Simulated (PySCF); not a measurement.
Can point charges reproduce the dipole moment of `C#C[C@H](F)Cl`?

Coordinates (PBE0-D3(BJ)/def2-SVP, Å) and charges (e) from the PBE0/pcSseg-1 density (PySCF):

```csv
atom,x,y,z,Mulliken,IAO,Hirshfeld,ESP-fitted
C1,1.460,0.030,0.981,-0.2591,-0.1735,-0.0711,-0.4553
C2,0.480,0.019,0.274,+0.1998,-0.0574,-0.0630,+0.1773
C3,-0.676,-0.013,-0.610,+0.1617,+0.1806,+0.1079,-0.1099
F4,-0.887,1.191,-1.184,-0.2672,-0.2745,-0.0884,-0.0878
Cl5,-2.139,-0.500,0.296,-0.0978,-0.0735,-0.0581,-0.0730
H6,2.326,0.042,1.619,+0.0882,+0.2131,+0.1098,+0.3396
H7,-0.546,-0.764,-1.404,+0.1744,+0.1852,+0.0630,+0.2090
```

**Question.** Compute μ = Σ q r for each scheme (1 e·Å = 4.803 D) and compare with the dipole of the full density.

**Answer.** The full density gives (1.90, -1.03, 0.11) D, 2.16 D in size; dipole vectors point from the negative to the positive end.

```
    scheme    μx     μy     μz  size (D)  share of the full size (%)  angle to the full dipole (°)
  Mulliken  0.79  -1.95  -0.54      2.17                         100                            43
       IAO  1.88  -2.07   0.44      2.84                         131                            20
 Hirshfeld  1.04  -0.60   0.11      1.21                          56                             3
ESP-fitted  1.94  -1.07   0.04      2.22                         102                             2
```

**Question.** Which set comes closest?

**Answer.** Length of the difference vector: ESP-fitted 0.09 D, Hirshfeld 0.96 D, IAO 1.10 D, Mulliken 1.58 D. Closest: ESP-fitted. ESP charges are fitted to the potential around the molecule, whose slowest-falling term is the dipole's. 

**Question.** What is left for the Hirshfeld atoms' own dipoles?

**Answer.** The shares of the density sum to the whole, so what Σ q r misses lies in dipoles about the nuclei. The atomic dipoles sum to (1.90, -1.03, 0.11) − (1.04, -0.60, 0.11) = (0.86, -0.43, 0.00) D, 0.96 D in size.

**Question.** With the origin at the mean of the coordinates, (0.003, 0.001, -0.004) Å, which are the largest single terms, by size, of the IAO dipole along the direction of the full one?

**Answer.** H6 +2.15, F4 +1.85, C1 -1.10, Cl5 +0.57, C3 -0.54 D; all 7 atoms together +2.66 D. The single terms depend on the origin, their sum doesn't.

**Question.** Give the size of the full dipole in other units.

**Answer.** 2.16 D = 0.851 au = 0.450 e·Å = 7.22 × 10⁻³⁰ C·m.

Geometry: PBE0-D3(BJ)/def2-SVP; no solvent, vibrations or thermal averaging.

Run time: the PBE0/pcSseg-1 NMR shielding run behind this (7 atoms in its input) needed 5.5 s of wall time on one thread (processor not recorded).
